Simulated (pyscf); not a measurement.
A first-order saddle from PySCF, ωB97X-D3(BJ)/def2-SVP:

```
N
H 1 1.0175
H 1 1.0195 2 111.08
H 1 1.3844 2 129.75 3 137.48
H 4 1.0030 1 143.09 2 119.11
Si 5 1.7949 4 75.51 1 -9.75
F 6 1.6492 5 93.91 4 98.94
```

Surface: singlet, charge 0. Lowest wavenumbers (cm⁻¹): 1481i, 242, 331, 601, 641.

### Question
Name the species on either side of this saddle.

### Answer
F–SiH: (SMILES F[SiH]) [singlet] + NH₃ (SMILES N) <-> H₂N–Si:–F (SMILES N[Si]F) [singlet] + H₂ (SMILES [H][H]), a four-centre exchange read from left to right: H–Si, H–N broken and N–Si, H–H formed. At ωB97M-D3(BJ)/def2-TZVP it lies +0.28 eV from the left side and +1.56 eV from the right (each side as separated species at their lowest minima found). On the reactant side the descent ends in an adduct with a N–Si contact, 1.16 eV under the separated species and 1.40 eV under the saddle at ωB97X-D3(BJ)/def2-TZVP. What is counted as formed (N–Si) is already present as a longer contact in the reactant adduct; forming that adduct is a step of its own. At the saddle there is also a short H–Si contact that neither side keeps. One saddle was located; it need not be the lowest between these sides.
